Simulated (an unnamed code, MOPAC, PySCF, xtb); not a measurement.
Noncovalent pair: H2O (SMILES O) (first 3 atoms) with CH4O (SMILES CO); geometry from B3LYP-D3(BJ)/def2-TZVP, rigid monomers moved along the line of their centres of mass till O1···H9 is 3.44 Å.
(charge 0, multiplicity 1):
```xyz
9

O      0.145    -0.008    -0.153
H     -0.323    -0.706    -0.624
H     -0.146     0.819    -0.552
C      0.633    -0.324     4.974
O     -0.533    -0.136     4.196
H      1.135    -1.274     4.750
H      0.329    -0.340     6.021
H      1.359     0.488     4.841
H     -0.280    -0.121     3.260
```

Interaction energies are E(AB) − E(A) − E(B) at the monomers' geometry in the complex; basis-set methods are counterpoise corrected. Rows marked so take none.

Rows in 3-21G carry no dispersion term and start afresh at each structure. The state reached by PM3 isn't checked.

Run with the unnamed code (Gaussian basis) for Hartree–Fock, density functionals and correlated methods; MOPAC for PM3 (differences of heats of formation); PySCF for 3-21G rows, the dispersion terms; xtb for the GFN methods. Each number belongs to the level named beside it.

One of these levels gives -0.69 kcal/mol for the interaction energy. Which?
A) HF/3-21G (no counterpoise)
B) r2SCAN-D4/def2-TZVPPD
C) GFN1-xTB
D) PM3

D, PM3. The others give -1.00 (GFN1-xTB), -1.84 (HF/3-21G (no counterpoise)), -1.39 (r2SCAN-D4/def2-TZVPPD)

The unnamed code is a first-principles code.
